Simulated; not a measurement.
We consider zinc-blende BeSe, described by r²SCAN-D4 (plane waves, PAW).

Numerical settings: plane-wave cutoff 560 eV, 12×12×12 k mesh, Fermi–Dirac smearing 0.01 eV, scalar-relativistic PAW data made under PBE.

The cell is scaled about its equilibrium volume:

```json
[
 {"V (Å³/atom)": "15.994", "P (GPa)": "5.68", "direct gap at Γ (eV)": "5.571", "smallest gap on the k mesh (eV)": "2.963"},
 {"V (Å³/atom)": "16.334", "P (GPa)": "3.60", "direct gap at Γ (eV)": "5.451", "smallest gap on the k mesh (eV)": "3.012"},
 {"V (Å³/atom)": "16.675", "P (GPa)": "1.71", "direct gap at Γ (eV)": "5.282", "smallest gap on the k mesh (eV)": "3.059"},
 {"V (Å³/atom)": "17.015", "P (GPa)": "0.00", "direct gap at Γ (eV)": "5.120", "smallest gap on the k mesh (eV)": "3.103"},
 {"V (Å³/atom)": "17.355", "P (GPa)": "-1.55", "direct gap at Γ (eV)": "4.963", "smallest gap on the k mesh (eV)": "3.144"},
 {"V (Å³/atom)": "17.695", "P (GPa)": "-2.96", "direct gap at Γ (eV)": "4.812", "smallest gap on the k mesh (eV)": "3.182"},
 {"V (Å³/atom)": "18.036", "P (GPa)": "-4.24", "direct gap at Γ (eV)": "4.666", "smallest gap on the k mesh (eV)": "3.219"}
]
```

The fundamental gap (3.10 eV at the equilibrium volume, with added k points) lies elsewhere than Γ–Γ.

Spin–orbit coupling is not included.
